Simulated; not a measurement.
C5H8 can be A, `CC=C1CC1`, or B, `C#CCCC`.

Program: an electronic-structure code. Geometries: PBE0-D4/def2-TZVP. ΔE: electronic, gas phase. CCSD(T)/CBS adds triple-zeta CCSD(T) − MP2 to the extrapolated MP2 energy (def2 sets, frozen cores). Functionals use def2-TZVPP. B3LYP here is the variant with VWN-RPA as its local correlation; programs differ in this. One conformer a species, not always the lowest.

Problem. Which isomer does CCSD(T)/CBS put lower? Give the gap. (Estimate.)

Solution. Computed: B, by 4.4 kcal/mol.

Problem. Give E(B) − E(A) in kcal/mol with PBE-D4, HF/def2-TZVPP, B2PLYP, MP2/def2-TZVPP, B3LYP-D4, B3LYP, CCSD(T)/def2-TZVPP. (Best estimate.)

Solution. Computed: PBE-D4 3.2, HF/def2-TZVPP -6.4, B2PLYP -3.8, MP2/def2-TZVPP -4.6, B3LYP-D4 -1.6, B3LYP -1.9, CCSD(T)/def2-TZVPP -4.1. The order is the other way round with PBE-D4.

Largest T1 diagnostic: 0.010.

In def2-TZVPP, CCSD(T) changes the Hartree–Fock value by +2.3 kcal/mol (the triples alone add +0.2 kcal/mol) and MP2 changes it by +1.8 kcal/mol.

Wall times of runs on species here (13 atoms): PBE0-D4/def2-TZVPP single point (2 runs), 1.4 to 2.7 s each; PBE0-D4/def2-TZVP vibrational analysis, 2.6 min. They ran on 4 threads of Arm Neoverse V1 or Intel Xeon 6975P-C. The hosts were shared, and the program was a development build.
